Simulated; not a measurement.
Solid ammonia was calculated with LDA (PAW).

Settings: plane-wave cutoff 520 eV, 8×8×8 k mesh, Fermi–Dirac smearing 0.01 eV, scalar-relativistic PAW data made under PBE.

Computed at the level's own relaxed cell.

```yaml
crystal:
  lattice:
    - [4.73090, 0.00000, 0.00000]
    - [0.00000, 4.73090, 0.00000]
    - [0.00000, 0.00000, 4.73090]
  atoms:
    - { symbol: H, position: [0.72427, 0.59290, 0.12124] }
    - { symbol: H, position: [0.22427, 0.90710, 0.87876] }
    - { symbol: H, position: [0.62124, 0.77573, 0.40710] }
    - { symbol: H, position: [0.09290, 0.37876, 0.27573] }
    - { symbol: H, position: [0.12124, 0.72427, 0.59290] }
    - { symbol: H, position: [0.87876, 0.22427, 0.90710] }
    - { symbol: H, position: [0.37876, 0.27573, 0.09290] }
    - { symbol: H, position: [0.40710, 0.62124, 0.77573] }
    - { symbol: H, position: [0.59290, 0.12124, 0.72427] }
    - { symbol: H, position: [0.90710, 0.87876, 0.22427] }
    - { symbol: H, position: [0.27573, 0.09290, 0.37876] }
    - { symbol: H, position: [0.77573, 0.40710, 0.62124] }
    - { symbol: N, position: [0.79546, 0.70454, 0.29546] }
    - { symbol: N, position: [0.29546, 0.79546, 0.70454] }
    - { symbol: N, position: [0.20454, 0.20454, 0.20454] }
    - { symbol: N, position: [0.70454, 0.29546, 0.79546] }
```

### Question
List the 29 lowest band energies at Γ above −25 eV (eV, relative to the valence band maximum), grouping those that round alike.

### Answer
At Γ: -15.78, -14.42 (×3), -6.28 (×3), -4.83 (×2), -4.50 (×3), -0.50 (×3), 0.00, 4.57, 7.08 (×3), 8.85 (×3), 11.80 (×3), 12.47 (×3).
